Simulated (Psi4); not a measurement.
# TPSS/6-311+G(d,p) (sweep point 6) run of [CF3]− (SMILES F[C-](F)F)

What is the vertical ionisation energy of [CF3]− at TPSS/6-311+G** (sweep point 6)? 

The calculation is run with Psi4 1.11.

4 further runs of the same task are left out: 4 set aside as unsound or not needed.

## (1) The system as given

[CF3]−: 4 atoms, total charge -1, spin state singlet. SMILES: `F[C-](F)F`. The shape is that of a PBE0-D4/def2-TZVPD optimisation.

Bond lengths: F1–C2 1.420 Å, C2–F3 1.420 Å, C2–F4 1.420 Å. Angles: F1–C2–F3 100.0°, F1–C2–F4 100.0°, F3–C2–F4 100.0°.

## (2) A single-point energy at TPSS/6-311+G(d,p) (sweep point 6)

Input file input.inp:

```
memory 1.6 GB

molecule system {
  -1 1
  F     -1.222100     0.038800     0.331900
  C     -0.066700    -0.100500    -0.481500
  F      0.670200    -1.034400     0.293700
  F      0.618700     1.096100    -0.144200
  symmetry c1
}

set basis 6-311+G**
set puream true
set scf_type pk
set dft_radial_points 99
set dft_spherical_points 590

energy_value, wavefunction = energy('tpss', return_wfn=True)
```

The run is started by

```
$ psi4 -n 1 input.inp input.out
```

input.out:

```text
[...]
  Running in c1 symmetry.
[...]
  Nuclear repulsion =  119.483227598376715
[...]
  Multiplicity = 1
[...]
  Nalpha       = 17
  Nbeta        = 17
[...]
    Number of basis functions: 88
[...]
   @RKS iter   1:  -337.61178013883921   -3.89785e-01   7.29324e-03 ADIIS/DIIS
[...]
   @RKS iter   9:  -337.76322501622218   -8.10866e-09   5.71963e-08 DIIS
[...]
    Orbital Energies [Eh]
    ---------------------
    Doubly Occupied:
       1A    -24.176577     2A    -24.176523     3A    -24.176514
       4A     -9.908256     5A     -0.948027     6A     -0.872182
       7A     -0.872124     8A     -0.374171     9A     -0.254686
      10A     -0.254663    11A     -0.206334    12A     -0.155757
      13A     -0.155747    14A     -0.113830    15A     -0.113809
      16A     -0.099766    17A      0.036050
[...]
  @RKS Final Energy:  -337.76322501622218
   => Energetics <=
    Nuclear Repulsion Energy =            119.4832275983767147
    One-Electron Energy =                -715.5523328139499881
    Two-Electron Energy =                 295.3187279189975811
    DFT Exchange-Correlation Energy =     -37.0128477196464942
    Empirical Dispersion Energy =           0.0000000000000000
    VV10 Nonlocal Energy =                  0.0000000000000000
    Total Energy =                       -337.7632250162221794
[...]
 Multipole Moments:
 ------------------------------------------------------------------------------------
     Multipole            Electronic (a.u.)      Nuclear  (a.u.)        Total (a.u.)
 ------------------------------------------------------------------------------------
 L = 1.  Multiply by 2.5417464519 to convert [e a0] to [Debye]
 Dipole X            :          0.1215181           -0.0437911            0.0777270
 Dipole Y            :          0.1832647           -0.0659573            0.1173074
 Dipole Z            :          0.8753707           -0.3159882            0.5593825
 Magnitude           :                                                    0.5768113
[...]
```

Wall time 15 s (1 thread of Intel Xeon 6975P-C (Granite Rapids), shared host); peak memory 0.94 GiB.

## (3) Doublet neutral CF3

Input file input.in:

```
memory 1600 MB

molecule {
  0 2
  F     -1.222100     0.038800     0.331900
  C     -0.066700    -0.100500    -0.481500
  F      0.670200    -1.034400     0.293700
  F      0.618700     1.096100    -0.144200
  symmetry c1
}

set basis 6-311+G**
set reference uks
set puream true
set scf_type pk
set dft_radial_points 99
set dft_spherical_points 590
set maxiter 100

result = energy('tpss')
print_variables()
```

The run is started by

```
$ psi4 -i input.in -o input.out -n 1
```

input.out:

```text
[...]
  Running in c1 symmetry.
[...]
  Nuclear repulsion =  119.483227598376715
[...]
  Multiplicity = 2
[...]
  Nalpha       = 17
  Nbeta        = 16
[...]
    Number of basis functions: 88
[...]
   @UKS iter   1:  -337.59993893416919   -3.77944e-01   5.53978e-03 DIIS/ADIIS
[...]
   @UKS iter   9:  -337.66437130367291   -1.14339e-08   2.69054e-07 DIIS
[...]
   @S^2 Observed:                7.522644113E-01
[...]
    Orbital Energies [Eh]
    ---------------------
    Alpha Occupied:
       1A    -24.471025     2A    -24.470971     3A    -24.470962
       4A    -10.283847     5A     -1.238331     6A     -1.158954
       7A     -1.158893     8A     -0.670988     9A     -0.544911
      10A     -0.544886    11A     -0.513065    12A     -0.433687
      13A     -0.433674    14A     -0.389209    15A     -0.389188
      16A     -0.373910    17A     -0.328387
    Alpha Virtual:
      18A     -0.014828    19A     -0.014777    20A      0.015878
      21A      0.037705    22A      0.068111    23A      0.068135
      24A      0.097261    25A      0.201353    26A      0.201360
[...]
  @UKS Final Energy:  -337.66437130367291
   => Energetics <=
    Nuclear Repulsion Energy =            119.4832275983767147
    One-Electron Energy =                -705.9525261854330438
    Two-Electron Energy =                 285.4821725834154904
    DFT Exchange-Correlation Energy =     -36.6772453000320908
    Empirical Dispersion Energy =           0.0000000000000000
    VV10 Nonlocal Energy =                  0.0000000000000000
    Total Energy =                       -337.6643713036729082
[...]
 Multipole Moments:
 ------------------------------------------------------------------------------------
     Multipole            Electronic (a.u.)      Nuclear  (a.u.)        Total (a.u.)
 ------------------------------------------------------------------------------------
 L = 1.  Multiply by 2.5417464519 to convert [e a0] to [Debye]
 Dipole X            :         -0.0183103           -0.0437911           -0.0621014
 Dipole Y            :         -0.0274271           -0.0659573           -0.0933844
 Dipole Z            :         -0.1331282           -0.3159882           -0.4491164
 Magnitude           :                                                    0.4629068
[...]
```

It took 24 s on 1 thread of Intel Xeon 6975P-C (Granite Rapids), shared host; peak memory 0.94 GiB.

## (4) Outcome

At TPSS/6-311+G** (sweep point 6):

| quantity | value |
| --- | --- |
| singlet [CF3]−: total energy | -337.76323 Eh |
| singlet [CF3]−: HOMO energy | 0.98 eV |
| singlet [CF3]−: LUMO energy | 5.18 eV |
| singlet [CF3]−: HOMO–LUMO gap (to an unbound level, set by the basis) | 4.20 eV |
| doublet neutral CF3: total energy | -337.66437 Eh |
| doublet neutral CF3: dipole moment | 1.18 D |
| doublet neutral CF3: HOMO energy (highest over α and β) | -8.94 eV |
| doublet neutral CF3: LUMO energy (lowest over α and β) | -6.37 eV |
| doublet neutral CF3: ⟨S²⟩ | 0.752 |
| vertical detachment energy (to the doublet neutral) | 2.690 eV |

What this shows: Removing an electron at fixed nuclei costs 2.69 eV (260 kJ/mol). −ε(HOMO) before ionisation, -0.98 eV, is 3.67 eV below this ionisation energy. The HOMO (singlet [CF3]−) lies at positive energy, 0.98 eV, as semi-local functionals often give for anions; only total energies tell whether the electron is bound.
